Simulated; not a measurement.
Input for the program: R-SVWN5/def2-TZVPPD on C2H2 (SMILES C#C) with ghost functions. Files ending in .json are basis or fitting sets from the Basis Set Exchange.

Input:
```yaml
crystal:
  periodic: [false, false, false]
  atoms:
    - {symbol: C, position_ang: [-0.14618371, -0.07036537, 0.10699176]}
    - {symbol: C, position_ang: [-1.21301724, -0.45623640, 0.49119218]}
    - {symbol: H, position_ang: [0.79929858, 0.27475184, -0.23652687]}
    - {symbol: H, position_ang: [-2.16260394, -0.79545715, 0.82920939]}
basis:
  gaussian:
    orbitals: def2-TZVPPD.json
    ghost_atoms:
      - {symbol: O, position_ang: [0.60487635, -0.94747439, 3.19672031]}
      - {symbol: Si, position_ang: [0.41905943, 0.43166049, 4.08055492]}
      - {symbol: H, position_ang: [0.27572412, -0.92999139, 2.28968949]}
      - {symbol: H, position_ang: [1.12963209, 1.58246194, 3.46679221]}
      - {symbol: H, position_ang: [0.99209731, 0.15078069, 5.41271466]}
      - {symbol: H, position_ang: [-1.01038786, 0.80864300, 4.22396639]}
hamiltonian:
  xc: {name: SVWN5}
scf: {lower_state_search: off}
```

Predict the final total energy.

-76.6242 hartree.
